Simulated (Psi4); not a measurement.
# HF/CBS (density fitting, extrapolation scf/cc-pv[tq]z) run of BFH2S (SMILES FBS)

Wanted: a single-point energy of BFH2S. The job is set up through a Python script.

The calculation is run with Psi4 1.11.

**1. The structure to begin with**

BFH2S has 5 atoms, charge 0, and is taken as a singlet. SMILES: `FBS`. Geometry: relaxed at PBE0-D4/def2-TZVP.

Bond lengths: F1–B2 1.322 Å, B2–S3 1.794 Å, B2–H4 1.194 Å, S3–H5 1.342 Å. Angles: F1–B2–S3 117.9°, F1–B2–H4 119.5°, S3–B2–H4 122.6°, B2–S3–H5 94.9°.

**2. The energy at HF/CBS (density fitting, extrapolation scf/cc-pv[tq]z)**

bfh2s.xyz reads:

```xyz
5
BFH2S
F     -1.119100    -0.905900    -1.069200
B     -0.412800    -0.339100    -0.106100
S      0.972400     0.698600    -0.579400
H     -0.712000    -0.530900     1.033700
H      1.321400     1.003700     0.679600
```

bfh2s.py reads:

```python
import psi4

psi4.set_memory('1600 MB')
psi4.set_num_threads(1)
psi4.core.set_output_file('run.log', False)

with open('bfh2s.xyz') as f:
    atoms = ''.join(f.readlines()[2:])
m = psi4.geometry('0 1\n' + atoms + 'symmetry c1')

options = {'reference': 'rhf', 'scf_type': 'df'}
psi4.set_options(options)

e_tot = psi4.energy('scf/cc-pv[tq]z')
print(f'scf/cc-pv[tq]z energy: {e_tot:.10f} Eh')
```

On the command line:

```
$ python bfh2s.py
```

run.log:

```text
Psi4 1.11 release

   => Loading Basis Set <=

    Name: CC-PVQZ
    Role: ORBITAL
    Keyword: BASIS

         ---------------------------------------------------------
                                   SCF
                              RHF Reference
                        1 Threads,   1525 MiB Core
         ---------------------------------------------------------

  ==> Geometry <==

    Molecular point group: c1
    Full point group: C1

    Geometry (in Bohr), charge = 0, multiplicity = 1:

       Center              X                  Y                   Z               Mass
    ------------   -----------------  -----------------  -----------------  -----------------
         F           -2.288956681230    -1.767071477357    -0.890148845608    18.998403162730
         B           -0.954243118819    -0.695974709448     0.929846385820    11.009305360000
         S            1.663405510165     1.264994090940     0.035439010641    31.972071174400
         H           -1.519649175556    -1.058424180311     3.083756223617     1.007825032230
         H            2.322919927950     1.841549531817     2.414604202592     1.007825032230

  Running in c1 symmetry.

  Rotational constants: A =      1.74840  B =      0.18143  C =      0.16438 [cm^-1]
  Rotational constants: A =  52415.59504  B =   5439.25485  C =   4927.88039 [MHz]
  Nuclear repulsion =   86.635626912480006

  Charge       = 0
  Multiplicity = 1
  Electrons    = 32
  Nalpha       = 16
  Nbeta        = 16

  ==> Algorithm <==

  SCF Algorithm Type is DF.
  DIIS enabled.
  MOM disabled.
  Fractional occupation disabled.
  Guess Type is SAD.
  Energy threshold   = 1.00e-06
  Density threshold  = 1.00e-06
  Integral threshold = 1.00e-12

  ==> Primary Basis <==

  Basis Set: CC-PVQZ
    Blend: CC-PVQZ
    Number of shells: 67
    Number of basis functions: 229
    Number of Cartesian functions: 284
    Spherical Harmonics?: true
    Max angular momentum: 4

[... 51 lines left out ...]
                           Total Energy        Delta E     RMS |[F,P]|
[... 3 lines left out ...]
   @DF-RHF iter   2:  -522.96930895988464   -3.97064e-02   8.58605e-04 DIIS/ADIIS
[... 2 lines left out ...]
   @DF-RHF iter   5:  -522.98175993811185   -1.83796e-04   1.43856e-05 DIIS
[... 2 lines left out ...]
   @DF-RHF iter   8:  -522.98178166084369   -1.31701e-07   3.13003e-07 DIIS
[... 30 lines left out ...]
  @DF-RHF Final Energy:  -522.98178166084369
[... 5 lines left out ...]
    Two-Electron Energy =                 286.1153486421479784
[... 16 lines left out ...]
 Dipole Y            :         -1.4575335            1.6395140            0.1819804
[... 139 lines left out ...]
   @DF-RHF iter SAD:  -522.26017432824938   -5.22260e+02   0.00000e+00
[... 2 lines left out ...]
   @DF-RHF iter   3:  -522.96620838284798   -1.06404e-02   2.55445e-04 DIIS/ADIIS
[... 2 lines left out ...]
   @DF-RHF iter   6:  -522.96747057067535   -1.70821e-05   6.14553e-06 DIIS
[... 2 lines left out ...]
  Energy and wave function converged.
[... 34 lines left out ...]
    Nuclear Repulsion Energy =             86.6356269124800065
[... 2 lines left out ...]
    Total Energy =                       -522.9674718314054189
[... 13 lines left out ...]
 L = 1.  Multiply by 2.5417464519 to convert [e a0] to [Debye]
 Dipole X            :         -1.8368450            2.0459332            0.2090882
 Dipole Y            :         -1.4604252            1.6395140            0.1790888
 Dipole Z            :         -2.0614915            2.7032769            0.6417854
 Magnitude           :                                                    0.6983403

 ------------------------------------------------------------------------------------

	total time  =          1 seconds =       0.02 minutes

    Psi4 run time: 0:00:01.16

  //>>>>>>>>>>>>>>>>>>>>>>>>>>>>>>>>>>>//
  //            CBS Results            //
  //<<<<<<<<<<<<<<<<<<<<<<<<<<<<<<<<<<<//

   ==> Components <==

  ---------------------------------------------------------------------------------------------------------
                          Method / Basis                      Rqd      Energy [Eh]   Variable
  ---------------------------------------------------------------------------------------------------------
                             scf / cc-pvtz                     *     -522.96747183   SCF TOTAL ENERGY
                             scf / cc-pvqz                     *     -522.98178166   SCF TOTAL ENERGY
  ---------------------------------------------------------------------------------------------------------

   ==> Stages <==

  ---------------------------------------------------------------------------------------------------------
      Stage               Method / Basis                       Wt      Energy [Eh]   Scheme
  ---------------------------------------------------------------------------------------------------------
        scf                  scf / cc-pv[tq]z                   1    -522.98526857   scf_xtpl_helgaker_2
  ---------------------------------------------------------------------------------------------------------

   ==> CBS <==

  ---------------------------------------------------------------------------------------------------------
      Stage               Method / Basis                               Energy [Eh]   Scheme
  ---------------------------------------------------------------------------------------------------------
        scf                  scf / cc-pv[tq]z                        -522.98526857   scf_xtpl_helgaker_2
      total                  CBS                                     -522.98526857
  ---------------------------------------------------------------------------------------------------------
```

On the terminal:

```text
scf/cc-pv[tq]z energy: -522.9852685678 Eh
```

Wall time 7.2 s (1 thread of Intel Xeon 6975P-C (Granite Rapids), shared host); peak memory 0.5 GiB.

**3. Results**

At HF/CBS (density fitting, extrapolation scf/cc-pv[tq]z):

| quantity | value |
| --- | --- |
| total energy | -522.98527 Eh |
